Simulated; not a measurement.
The same path of CH₅FSi (8 atoms, charge 0, multiplicity 1) was run twice with different band settings. Lost on the way: Si1–C2, Si1–H6. Made: C2–H6.

The calculation used RKS BLYP-D4/def2-SVP.

Relaxed end points:

```xyz
8
Properties=species:S:1:pos:R:3
Si 0.396 -0.004 0.042
C 0.867 -0.009 1.862
H -0.022 -0.154 2.509
H 1.580 -0.835 2.069
H 1.355 0.944 2.150
H 1.609 0.150 -0.827
F -0.602 1.271 -0.259
H -0.342 -1.257 -0.327
```

```xyz
8
Properties=species:S:1:pos:R:3
Si 0.044 0.129 -1.089
C 1.248 -0.168 1.840
H 0.690 -0.982 2.338
H 2.175 0.064 2.398
H 0.615 0.736 1.771
H 1.548 -0.504 0.820
F -0.483 1.596 -0.516
H -0.995 -0.764 -0.342
```

Common settings: movable images 5; climbing image yes; spring 5.0 eV/Å²; optimiser quadratic models (default); start path through a guess of the saddle point; iteration limit 60; end points relaxed.

| run | force threshold |
| --- | --- |
| 1 | 0.03 eV/Å |
| 2 | 0.5 eV/Å |

(1) What does each run give, and how far can it be trusted?

Results:

(1) Run 1: converged after 19 iterations, highest image 3.017 eV above the first end. The profile has 2 maxima (images 1, 3) with wells between them (image 2): this band takes more than one step, which may be the mechanism or a detour left from its start path. Neighbouring images differ by up to 3.0 eV, so the band resolves the path poorly. A vibrational analysis at the climbing image gives one clearly imaginary mode, 1064i cm⁻¹: a first-order saddle point.
Run 2: converged after 7 iterations, highest image 3.064 eV above the first end. The threshold of 0.5 eV/Å is loose, so the images may lie well off the minimum-energy path. Neighbouring images differ by up to 2.4 eV, so the band resolves the path poorly. The order of the point at the top wasn't checked.
The orbitals stay closed-shell, which can raise the energy where a bond breaks towards radicals; this wasn't checked here.

Wall-clock times: BLYP-D4/def2-SVP relaxation (2 runs, 8 atoms), 12 to 34 s each; BLYP-D4/def2-SVP vibrational analysis, 41 s; BLYP-D4/def2-SVP path search (2 runs, 8 atoms), 57 s to 2.2 min each. They ran on one thread of Arm Neoverse V2. Launch command: `dft run input.yaml --threads 1 --pin off --max-ram 2048MiB --backend cpu --events-out ev --progress --plain --runs-dir out`. The times give a sense of scale, and aren't a controlled comparison. The hosts were shared, so the times are rough. The program was a development build.
